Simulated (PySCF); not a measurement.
An unknown is described by computed data only.

Elements present: C, H, N and O. Monoisotopic mass: 83.0371 u.

* Dipole: 2.81 D [CAM-B3LYP/def2-SVPD]
* Rotational structure: rotational constants A, B, C: 6.123, 2.550, 1.930 GHz [PBE0-D3(BJ)/def2-SVP]
* NMR, other nuclei: isotropic shieldings of nuclei other than C and H, by class: -30 (1 N), -306 (1 O) ppm [GIAO KT2/pcSseg-2]
* 13C NMR: chemical shifts (computed TMS as zero) by class: 191.0 (1 C), 113.2 (1 C), 42.8 (1 C), 16.5 (1 C) ppm [GIAO KT2/pcSseg-2]
* Valence photoelectron: vertical ionisation energy: 10.78 eV [ΔSCF CAM-B3LYP/def2-SVPD]
* UV, first state: lowest singlet excitation: 4.28 eV (290 nm, f = 0.000) [TDDFT CAM-B3LYP/def2-SVPD]

The electronic properties come from PySCF, for the isolated species, density fitting. Levels stand in brackets. One conformer (not necessarily the lowest) at the PBE0-D3(BJ)/def2-SVP geometry, without solvent, vibrations or thermal averaging. Each NMR value is the plain mean over a class of atoms that symmetry, rotation or inversion makes alike.

Question: Which formula fits the mass and the elements?

Answer: C4H5NO (calculated 83.0371). No other formula that holds each of these elements comes within 0.0003 u with a fitting electron parity and a possible valence count.

Question: Give a SMILES that accounts for the data.

Answer: Numbering: `[CH3:1][C@H:2]([C:3]#[N:4])[CH:5]=[O:6]`. Its formula, C4H5NO, gives 3 degrees of unsaturation: 0 rings and 3 π bonds in the structure found. 4 carbons fall into 4 classes; from least to most shielded: aldehyde carbon [C5] (191.0 ppm), nitrile carbon [C3] (113.2 ppm), sp3 carbon next to a carbonyl [C2] (42.8 ppm), methyl carbon [C1] (16.5 ppm). The other shieldings belong to: -30 ppm, nitrile nitrogen [N4]; -306 ppm, aldehyde oxygen [O6]. S1 is mainly HOMO→LUMO (weight 0.94); the largest Löwdin shares of the orbital it empties are 0.55 on the aldehyde oxygen, 0.16 on the aldehyde carbon, 0.11 on the sp3 carbon next to a carbonyl and 0.08 on the formyl hydrogen, of the orbital it fills 0.38 on the aldehyde carbon, 0.32 on the aldehyde oxygen, 0.07 on the sp3 carbon next to a carbonyl and 0.06 on the methyl carbon. The optimised geometry has point group C1 and is an asymmetric top. Structure: `C[C@H](C#N)C=O` (2-methyl-3-oxopropanenitrile). Computed isomers that give other values at the same levels: `CC#CC(N)=O` (rotational constant A: 10.709 GHz; this holds for the one conformer computed); `N#C[C@H]1CCO1` (13C chemical shifts (computed TMS as zero) by class: 117.1 (1 C), 75.1 (1 C), 72.0 (1 C), 30.4 (1 C) ppm); `Nc1ccoc1` (13C chemical shifts (computed TMS as zero) by class: 139.5 (1 C), 135.6 (1 C), 122.6 (1 C), 102.7 (1 C) ppm). The assignments are read from this structure; whether some other isomer fits the data as well wasn't checked. The mirror image fits equally.

Shape of the structure used: `[CH3:1][C@H:2]([C:3]#[N:4])[CH:5]=[O:6]`: C1–C2–C5–O6 -95°.

Wall times with 11 atoms in the input: PBE0-D3(BJ)/def2-SVP geometry optimisation (2 runs), 18 to 69 s each; KT2/pcSseg-2 NMR shielding (3 runs), 49 s to 1.9 min each; TDDFT CAM-B3LYP/def2-SVPD, 1.7 min. They ran on one thread (processor not recorded). The times give a sense of scale, and aren't a controlled comparison.
